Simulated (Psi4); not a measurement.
# SiNH4 (SMILES [NH][SiH3]) at UMP2/def2-TZVP

Aim: the vertical doublet–quartet gap of SiNH4 at UMP2/def2-TZVP, from 2 runs. 

The results are computed with Psi4 1.11.

3 further runs of the same task are left out: 3 set aside as unsound or not needed.

**1. Starting point**

SiNH4 has 6 atoms, charge 0, and is taken as a doublet. SMILES: `[NH][SiH3]`. Geometry: relaxed at PBE0-D4/def2-TZVP.

Bond lengths: N1–Si2 1.753 Å, N1–H3 1.023 Å, Si2–H4 1.491 Å, Si2–H5 1.491 Å, Si2–H6 1.481 Å. Angles: N1–Si2–H4 110.8°, N1–Si2–H5 109.1°, N1–Si2–H6 109.3°, Si2–N1–H3 111.9°, H4–Si2–H5 108.6°, H4–Si2–H6 109.5°, H5–Si2–H6 109.5°.

**2. A single-point energy at UMP2/def2-TZVP**

calc.py

```python
import psi4

psi4.set_memory(2200000000)
psi4.set_num_threads(1)
psi4.set_output_file('psi4.out', False)

geom = psi4.geometry("""
0 2
N      0.592100    -0.835200     0.909500
Si    -0.203700     0.347600    -0.110000
H      0.922800    -1.640700     0.372700
H     -1.310600    -0.282300    -0.885500
H      0.789500     0.911800    -1.068900
H     -0.748100     1.434800     0.736200
symmetry c1
no_reorient
no_com
""")

psi4.set_options({
    'reference': 'uhf',
    'puream': True,
    'e_convergence': 1e-09,
    'd_convergence': 1e-08,
    'scf_type': 'pk',
    'num_frozen_docc': 6,
    'mp2_type': 'conv',
    'maxiter': 100,
})

energy_value, wavefunction = psi4.energy('mp2/def2-TZVP', return_wfn=True)
print(f'mp2/def2-TZVP energy: {energy_value:.10f} Eh')
for k, v in sorted(psi4.core.scalar_variables().items()):
    print(f'{k:45s} {v:18.10f}')
```

Run with:

```
python calc.py
```

psi4.out (excerpt; [...] marks lines left out):

```text
[...]
  Running in c1 symmetry.
[...]
  Nuclear repulsion =   56.674425113493072
[...]
  Multiplicity = 2
[...]
  Nalpha       = 13
  Nbeta        = 12
[...]
    Number of basis functions: 92
[...]
   @UHF iter   1:  -345.53368206077698   -7.09700e-01   4.92346e-03 DIIS/ADIIS
[...]
   @UHF iter  17:  -345.71000059316259   -3.92220e-12   5.18729e-09 DIIS
[...]
   @S^2 Observed:                7.592246890E-01
[...]
    Orbital Energies [Eh]
    ---------------------
    Alpha Occupied:
       1A    -68.785223     2A    -15.585361     3A     -6.134010
       4A     -4.240518     5A     -4.240490     6A     -4.240062
       7A     -1.152469     8A     -0.723850     9A     -0.600213
      10A     -0.552301    11A     -0.504781    12A     -0.463128
      13A     -0.455010
    Alpha Virtual:
      14A      0.108609    15A      0.159068    16A      0.167814
      17A      0.181317    18A      0.193297    19A      0.275189
      20A      0.280974    21A      0.362091    22A      0.367954
      23A      0.381664    24A      0.394238    25A      0.422717
[...]
  @UHF Final Energy:  -345.71000059316259
   => Energetics <=
    Nuclear Repulsion Energy =             56.6744251134930721
    One-Electron Energy =                -590.1613677233708586
    Two-Electron Energy =                 187.7769420167152248
    Total Energy =                       -345.7100005931625901
  UHF NO Occupations:
  HONO-2 :   11  A 1.9992739
  HONO-1 :   12  A 1.9972017
[...]
 Multipole Moments:
 ------------------------------------------------------------------------------------
     Multipole            Electronic (a.u.)      Nuclear  (a.u.)        Total (a.u.)
 ------------------------------------------------------------------------------------
 L = 1.  Multiply by 2.5417464519 to convert [e a0] to [Debye]
 Dipole X            :         -1.8016776            1.7886258           -0.0130518
 Dipole Y            :          0.8709486           -1.0514436           -0.1804951
 Dipole Z            :         -8.0656287            7.5229997           -0.5426290
 Magnitude           :                                                    0.5720097
[...]
	SCS-MP2 Total Energy (a.u.)        :  -346.00787756433311
	SOS-MP2 Total Energy (a.u.)        :  -346.01249123278683
	SCSN-MP2 Total Energy (a.u.)       :  -345.80849816043576
[...]
	SOS-PI-MP2 Total Energy (a.u.)     :  -346.03575974352714
[...]
	MP2 Total Energy (a.u.)            :  -345.99865022742557
[...]
```

On the terminal:

```text
mp2/def2-TZVP energy: -345.9986502274 Eh
CURRENT CORRELATION ENERGY                         -0.2886496343
CURRENT ENERGY                                   -345.9986502274
CURRENT REFERENCE ENERGY                         -345.7100005932
DD SOLVATION ENERGY                                 0.0000000000
HF KINETIC ENERGY                                 345.6603002443
HF POTENTIAL ENERGY                              -691.3703008375
HF TOTAL ENERGY                                  -345.7100005932
HF VIRIAL RATIO                                     2.0001437838
MP2 CORRELATION ENERGY                             -0.2886496343
MP2 DOUBLES ENERGY                                 -0.2886496343
MP2 OPPOSITE-SPIN CORRELATION ENERGY               -0.2326851074
MP2 SAME-SPIN CORRELATION ENERGY                   -0.0559645269
MP2 SINGLES ENERGY                                  0.0000000000
MP2 TOTAL ENERGY                                 -345.9986502274
NUCLEAR REPULSION ENERGY                           56.6744251135
ONE-ELECTRON ENERGY                              -590.1613677234
PCM POLARIZATION ENERGY                             0.0000000000
PE ENERGY                                           0.0000000000
SCF ITERATION ENERGY                             -345.7100005932
SCF ITERATIONS                                     17.0000000000
SCF TOTAL ENERGY                                 -345.7100005932
SCS(N)-MP2 CORRELATION ENERGY                      -0.0984975673
SCS(N)-MP2 TOTAL ENERGY                          -345.8084981604
SCS-MP2 CORRELATION ENERGY                         -0.2978769712
SCS-MP2 TOTAL ENERGY                             -346.0078775643
SCS-MP2-VDW CORRELATION ENERGY                     -0.3258192009
SCS-MP2-VDW TOTAL ENERGY                         -346.0358197941
SOS-MP2 CORRELATION ENERGY                         -0.3024906396
SOS-MP2 TOTAL ENERGY                             -346.0124912328
SOS-PI-MP2 CORRELATION ENERGY                      -0.3257591504
SOS-PI-MP2 TOTAL ENERGY                          -346.0357597435
TWO-ELECTRON ENERGY                               187.7769420167
```

Wall time 6.9 s (1 thread of AMD EPYC 7R43 (Zen 3), shared host); peak memory 0.47 GiB.

**3. The quartet**

job.py

```python
import psi4

psi4.set_memory('2200 MB')
psi4.set_num_threads(1)
psi4.set_output_file('output.dat', False)

molecule = psi4.geometry("""
0 4
N      1.11890684    -1.57829926     1.71870591
Si    -0.38493721     0.65686880    -0.20786987
H      1.74383927    -3.10047365     0.70430093
H     -2.47667506    -0.53346968    -1.67335248
H      1.49193878     1.72305228    -2.01992825
H     -1.41370411     2.71137904     1.39121637
units bohr
symmetry c1
""")

psi4.set_options({
    'basis': 'def2-TZVP',
    'reference': 'uhf',
    'puream': True,
    'e_convergence': 1e-09,
    'd_convergence': 1e-08,
    'scf_type': 'pk',
    'num_frozen_docc': 6,
    'mp2_type': 'conv',
    'maxiter': 100,
})

energy_value, wavefunction = psi4.energy('mp2', molecule=molecule, return_wfn=True)
print(f'total energy {energy_value:.8f} hartree = {energy_value * 27.211386:.5f} eV')
```

Run with:

```
python job.py
```

output.dat (excerpt; [...] marks lines left out):

```text
[...]
  Running in c1 symmetry.
[...]
  Nuclear repulsion =   56.674425183042295
[...]
  Multiplicity = 4
[...]
  Nalpha       = 14
  Nbeta        = 11
[...]
    Number of basis functions: 92
[...]
   @UHF iter   1:  -345.30551172210096   -4.81530e-01   3.80615e-03 ADIIS/DIIS
[...]
   @UHF iter  20:  -345.48570652165762   -8.12861e-12   7.19142e-09 DIIS
[...]
   @S^2 Observed:                3.766634835E+00
[...]
    Orbital Energies [Eh]
    ---------------------
    Alpha Occupied:
       1A    -68.821338     2A    -15.759528     3A     -6.170185
       4A     -4.280173     5A     -4.275356     6A     -4.275169
       7A     -1.339239     8A     -0.808867     9A     -0.759484
      10A     -0.698215    11A     -0.651259    12A     -0.503324
      13A     -0.502197    14A     -0.128126
    Alpha Virtual:
      15A      0.109242    16A      0.141633    17A      0.146612
      18A      0.171203    19A      0.260431    20A      0.261447
      21A      0.311260    22A      0.322859    23A      0.335332
      24A      0.346546    25A      0.389282    26A      0.393379
[...]
  @UHF Final Energy:  -345.48570652165762
   => Energetics <=
    Nuclear Repulsion Energy =             56.6744251830422954
    One-Electron Energy =                -588.3883636954235499
    Two-Electron Energy =                 186.2282319907236001
    Total Energy =                       -345.4857065216576189
  UHF NO Occupations:
  HONO-2 :   12  A 1.0000000
  HONO-1 :   13  A 1.0000000
[...]
 Multipole Moments:
 ------------------------------------------------------------------------------------
     Multipole            Electronic (a.u.)      Nuclear  (a.u.)        Total (a.u.)
 ------------------------------------------------------------------------------------
 L = 1.  Multiply by 2.5417464519 to convert [e a0] to [Debye]
 Dipole X            :          0.4233519           -0.5146409           -0.0912890
 Dipole Y            :         -0.1628334            0.5335579            0.3707246
 Dipole Z            :          2.2055899           -1.5189854            0.6866044
 Magnitude           :                                                    0.7856183
[...]
	SCS-MP2 Total Energy (a.u.)        :  -345.74826203644517
	SOS-MP2 Total Energy (a.u.)        :  -345.72942766834421
	SCSN-MP2 Total Energy (a.u.)       :  -345.58515198523042
[...]
	SOS-PI-MP2 Total Energy (a.u.)     :  -345.77004785945860
[...]
	MP2 Total Energy (a.u.)            :  -345.74531058153246
[...]
```

On the terminal:

```text
total energy -345.74531058 hartree = -9408.20910 eV
```

It took 7.5 s on 1 thread of AMD EPYC 7R43 (Zen 3), shared host; peak memory 0.47 GiB.

**4. Results**

At UMP2/def2-TZVP, 6 core orbitals frozen:

| quantity | value |
| --- | --- |
| doublet: total energy | -345.99865 Eh |
| doublet: HOMO energy (Hartree–Fock orbitals) (highest over α and β) | -11.53 eV |
| doublet: LUMO energy (Hartree–Fock orbitals) (lowest over α and β) | 1.82 eV |
| doublet: correlation energy (6 core orbitals frozen) | -288.6 mEh |
| doublet: ⟨S²⟩ of the reference determinant | 0.759 |
| quartet: total energy | -345.74531 Eh |
| quartet: HOMO energy (Hartree–Fock orbitals) (highest over α and β) | -3.49 eV |
| quartet: LUMO energy (Hartree–Fock orbitals) (lowest over α and β) | -1.09 eV |
| quartet: correlation energy (6 core orbitals frozen) | -259.6 mEh |
| quartet: ⟨S²⟩ of the reference determinant | 3.767 |
| vertical energy of the quartet above the doublet | 6.894 eV |

What this shows: At this shape the quartet lies 6.89 eV (665 kJ/mol) above the doublet.
